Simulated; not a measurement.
Start from `FC1C=N1` and change one atom or group to get `FCC1(F)C=N1`.

PBE0-D4/def2-TZVP geometries, multiplicity 1. Each molecule was computed in one conformer, which needn't be the lowest.

```
                                          property  `FC1C=N1`
             LUMO energy (ωB97M-V/def2-TZVPP) / eV       1.24
             HOMO–LUMO gap (B3LYP/def2-TZVPP) / eV       6.59
size of the dipole moment (ωB97M-V/def2-TZVPP) / D       2.62
              HOMO–LUMO gap (PBE0/def2-TZVPP) / eV       7.11
                 HOMO energy (PBE/def2-TZVPP) / eV      -6.72
                LUMO energy (PBE0/def2-TZVPP) / eV      -1.10
```

(1) Give the same properties after the change, and the shifts. (Best estimate.)

Results:

(1) The program gave:
```tsv
property	`FCC1(F)C=N1`	shift
LUMO energy (ωB97M-V/def2-TZVPP) / eV	0.97	-0.27
HOMO–LUMO gap (B3LYP/def2-TZVPP) / eV	6.54	-0.05
size of the dipole moment (ωB97M-V/def2-TZVPP) / D	2.01	-0.61
HOMO–LUMO gap (PBE0/def2-TZVPP) / eV	7.05	-0.06
HOMO energy (PBE/def2-TZVPP) / eV	-6.93	-0.21
LUMO energy (PBE0/def2-TZVPP) / eV	-1.35	-0.25
```

With PBE0 the HOMO falls by 0.19 eV and the LUMO falls by 0.25 eV, so the gap narrows by about 0.06 eV. PBE moves the HOMO by -0.21 eV and ωB97M-V by -0.17 eV. Dipoles are sizes alone; their direction can turn.

B3LYP here is the variant with VWN-RPA as its local correlation; programs differ in this.

Positive LUMOs are unbound, so they and the gaps depend on the basis.

Wall times of runs on species here (6 to 9 atoms): PBE0-D4/def2-TZVPP single point (2 runs), 1.4 to 2.1 s each on 2 to 4 threads; B97M-V/def2-TZVPP single point, 4.7 s on 2 threads; PBE0-D4/def2-TZVP relaxation (2 runs), 13 to 31 s each on 2 to 4 threads; PBE0-D4/def2-TZVP vibrational analysis, 44 s on 2 threads. The processor was Arm Neoverse V1. The hosts were shared with other jobs. The program was a development build.
